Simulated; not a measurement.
Job for the program: RO-CCSD(T)/cc-pVTZ on NH2 (SMILES [NH2]), 2S+1 = 2, a point of a bond scan (R = 1.028 Å).

Input:
```yaml
crystal:
  periodic: [false, false, false]
  atoms:
    - {symbol: N, position_ang: [-0.00062152, 0.14186962, 0.00000000]}
    - {symbol: H, position_ang: [-0.80403705, -0.50007560, 0.00000000]}
    - {symbol: H, position_ang: [0.80838769, -0.49301171, 0.00000000]}
basis:
  gaussian:
    orbitals: cc-pVTZ
    pivot_positions_ang: [[-0.00062152, 0.14186962, 0.00000000], [-0.80403705, -0.50007560, 0.00000000], [0.80838769, -0.49301171, 0.00000000]]
magnetization: {spin_polarized: false, initial_magnetization: 1}
correlation: {method: ccsd_t, electrons: outside_noble_gas}
scf: {omitted_lower_state_checks: [cluster_reference]}
output: {orbitals: {seedname: ./end}}
```

The log:

```
WARN dft: RAYON_NUM_THREADS=1 ignored (pool sized by the plan → 1); use --threads N
Functional definition: HF
these checks for a lower state are left out or cut short: cluster_reference
integrals: 0.02 GiB planned
392 factors; integrals over basis functions are off by at most 3.4e-4 eV
mean field: 0.07 GiB planned
mean field evaluation 1: about -1511.8542 eV, gradient 1.6e1 eV
mean field evaluation 2: about -1511.8542 eV, gradient 1.6e1 eV
mean field evaluation 4: about -1512.4255 eV, gradient 1.6e0 eV
mean field evaluation 8: about -1512.4335 eV, gradient 4.8e-3 eV
mean field -1512.43349300 eV, -55.5809057036 hartree, gradient 7.2e-6 eV, S^2 0.750000; 0 other end points of the search recorded, 0 dependent functions left out
1 core orbitals not correlated
reference -1512.43349300 eV, -55.5809057036 hartree; 4, 3 occupied and 53, 54 virtual orbitals, 392 factors
second order -5.08675046 eV of doubles, -0.08479114 eV of singles
coupled cluster: 0.14 GiB planned
cycle   1  -5.49192433 eV  change   -3.2e-1 eV  update   3.6e-2
cycle   2  -5.61886422 eV  change   -1.3e-1 eV  update   1.2e-2
cycle   3  -5.63022805 eV  change   -1.1e-2 eV  update   4.0e-3
cycle   4  -5.63067759 eV  change   -4.5e-4 eV  update   1.6e-3
cycle   5  -5.63094100 eV  change   -2.6e-4 eV  update   5.8e-4
cycle   6  -5.63101379 eV  change   -7.3e-5 eV  update   1.7e-4
cycle   7  -5.63104753 eV  change   -3.4e-5 eV  update   6.9e-5
cycle   8  -5.63104174 eV  change    5.8e-6 eV  update   2.9e-5
cycle   9  -5.63104264 eV  change   -9.0e-7 eV  update   1.1e-5
cycle  10  -5.63104542 eV  change   -2.8e-6 eV  update   3.4e-6
perturbative correction -0.15581927 eV, -0.0057262526 hartree
Total energy: -1518.22035770 eV, -55.7935690586 hartree
Checks for a lower state left out: cluster_reference
```

The calculation finished and met its thresholds.

Cost: very roughly 1.8 core-seconds.
